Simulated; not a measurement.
Reaction (atomization): `C#CC(C)(F)Cl` → 4 C• + Cl• + F• + 4 H•

Isolated molecules relaxed with PBE0-D4/def2-TZVP; ΔE leaves out vibrations. CCSD(T)/CBS adds triple-zeta CCSD(T) − MP2 to the extrapolated MP2 energy (def2 sets, frozen cores). This one scheme is used for every species, atoms too. Open shells (•) are unrestricted, without spin–orbit coupling. Spin–orbit coupling would lower the free atoms: a little for C, Cl, F.

`C#CC(C)(F)Cl`:

```xyz
10

C    -0.528    0.101    2.237
C    -0.379   -0.206    1.089
C    -0.162   -0.542   -0.309
C     0.604    0.515   -1.065
F     0.519   -1.726   -0.388
Cl   -1.761   -0.804   -1.089
H    -0.669    0.363    3.259
H     0.067    1.462   -1.033
H     0.725    0.197   -2.100
H     1.583    0.640   -0.600
```

```json
{"species": "`C#CC(C)(F)Cl`", "HF/def2-QZVPP energy (Eh)": "-712.80123"}
{"species": "C•", "HF/def2-QZVPP energy (Eh)": "-37.69363"}
{"species": "Cl•", "HF/def2-QZVPP energy (Eh)": "-459.48954"}
{"species": "F•", "HF/def2-QZVPP energy (Eh)": "-99.41589"}
{"species": "H•", "HF/def2-QZVPP energy (Eh)": "-0.49998"}
```

Question: Work out ΔE.

Answer: ΔE = 4 × (-37.69363) + 4 × (-0.49998) + (-459.48954) + (-99.41589) − (-712.80123) = 1.12136 Eh = +2944.1 kJ/mol. CCSD(T)/CBS gives +4110.9 kJ/mol.

Largest T1 diagnostic among the species: 0.011.

In def2-TZVPP, CCSD(T) changes the Hartree–Fock value by +1062.7 kJ/mol (the triples alone add +83.9 kJ/mol) and MP2 changes it by +1195.0 kJ/mol; breaking electron pairs costs correlation energy, which Hartree–Fock lacks. From PBE to PBE0 (25 % exact exchange), in def2-TZVPP and without D4, ΔE moves by −107.2 kJ/mol: exact exchange takes away binding that semilocal exchange gives to molecules. The D4 term adds +35.2 kJ/mol with B3LYP and +18.5 kJ/mol with PBE0; it sums over pairs of atoms, weighted by their polarisabilities, and B3LYP, whose exchange is more repulsive, gets the larger term.

B3LYP here is the variant with VWN-RPA as its local correlation; programs differ in this.

For atomizations the MP2-based limit and the directly extrapolated one differ by several kJ/mol either way, and by 10 to 25 for some Ge, Se and Sn compounds, so smaller differences from it don't rank the levels.

Wall times of runs on species here (10 atoms): PBE0-D4/def2-TZVPP single point, 2.9 s; MP2/def2-QZVPP single point, 23 s; PBE0-D4/def2-TZVP relaxation, 34 s; CCSD(T)/def2-TZVPP single point, 3 min. They ran on 4 threads of Arm Neoverse V1. The hosts were shared with other jobs. The program was a development build.
